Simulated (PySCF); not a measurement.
Compound: C₃H₄FNO.
SMILES with atom numbers: `[CH2:1]=[C:2]([F:3])[C:4]([NH2:5])=[O:6]` (hydrogens: H7, H8 on C1; H9, H10 on N5)

Geometry (GFN2-xTB, Å), atoms numbered from 1 in this order:
```xyz
10
C3H4FNO angstrom
C     -1.8056    0.1886    0.2660
C     -0.5456    0.4134   -0.0642
F     -0.1685    1.5980   -0.6076
C      0.5617   -0.5744    0.1199
N      1.7732   -0.1387   -0.2839
O      0.3643   -1.6719    0.5940
H     -2.0639   -0.7621    0.6943
H     -2.5769    0.9234    0.1203
H      2.5655   -0.7511   -0.1902
H      1.9046    0.7795   -0.6713
```

The closed-shell SCF was solved with PySCF and density fitting under several settings on one GFN2-xTB geometry (grid level 2 and gas phase unless stated).

| settings | basis functions | SCF cycles | E (Eh) | HOMO (eV) | LUMO (eV) | dipole (D) |
| --- | --- | --- | --- | --- | --- | --- |
| PBE0/pcSseg-1 | 122 | 14 | -346.1315 | -7.86 | -1.17 | 2.32 |
| PBE0/def2-SVPD | 158 | 14 | -345.9312 | -7.95 | -1.35 | 2.32 |
| HCTH407/pcSseg-1, IEF-PCM chloroform, grid level 3 | 122 | 17 | -346.4504 | -6.39 | -2.12 | 2.89 |
| PBE0/6-311G**, fitting basis def2-universal-jkfit, damping 0.1 at the start, DIIS from the seventh cycle | 132 | 22 | -346.2552 | -7.71 | -1.03 | 2.30 |
| LDA/MINI, grid level 1 | 34 | 12 | -341.3063 | -6.69 | -3.44 | 2.75 |
| HSE06/ANO-RCC-VDZP | 104 | 15 | -346.3044 | -7.40 | -1.53 | 2.25 |
| PBE0/Sadlej pVTZ, IEF-PCM chloroform, energy threshold 1e-08 Eh | 180 | 10 | -346.2682 | -7.97 | -1.29 | 2.89 |

Task: Estimate the row for these settings: PBE0/IGLO-III, grid level 1, start guess vsap.

Result: 
```csv
settings,basis functions,SCF cycles,E (Eh),HOMO (eV),LUMO (eV),dipole (D)
"PBE0/IGLO-III, grid level 1, start guess vsap",250,12,-346.3110,-7.89,-1.30,2.32
```

Task: Over all rows, what range does the HOMO–LUMO gap span?

Result: From 3.25 eV (LDA/MINI, grid level 1) to 6.69 eV (PBE0/pcSseg-1). The functional of the narrowest has no exact exchange, that of the widest 25 % exact exchange.

Task: And the dipole moment?

Result: From 2.25 D to 2.89 D; the largest is 1.28 times the smallest, and the median is 2.32 D.

Task: Compare two rows with the functional PBE0: PBE0/IGLO-III, grid level 1, start guess vsap and PBE0/6-311G**, fitting basis def2-universal-jkfit, damping 0.1 at the start, DIIS from the seventh cycle. Which energy is lower, and by how much?

Result: PBE0/IGLO-III, grid level 1, start guess vsap (250 functions) lies 0.0558 Eh or 35 kcal/mol below PBE0/6-311G**, fitting basis def2-universal-jkfit, damping 0.1 at the start, DIIS from the seventh cycle (132 functions).

Cycle counts include a coarse-grid stage where the run had one. All basis functions are spherical, in the Pople sets too. ANO-RCC sets were contracted for a scalar-relativistic Hamiltonian, but ran non-relativistically here. One conformer (not necessarily the lowest) at the GFN2-xTB geometry, without vibrations or thermal averaging.

Time and hardware: 8 timed runs behind this (inputs of 10 atoms) took 2.1 to 37 s of wall time each (median 15 s), on one thread of Arm Neoverse V1. Of these: LDA/MINI indirect spin-spin coupling, 2.1 s; HCTH407/pcSseg-1 NMR shielding, 11 s; PBE0/pcSseg-1 NMR shielding, 12 s; PBE0/IGLO-III NMR shielding, 16 s; TDDFT PBE0/def2-SVPD, 17 s; HSE06/ANO-RCC-VDZP indirect spin-spin coupling, 37 s. Each time covers all that its run computed. The hosts were shared with other jobs.
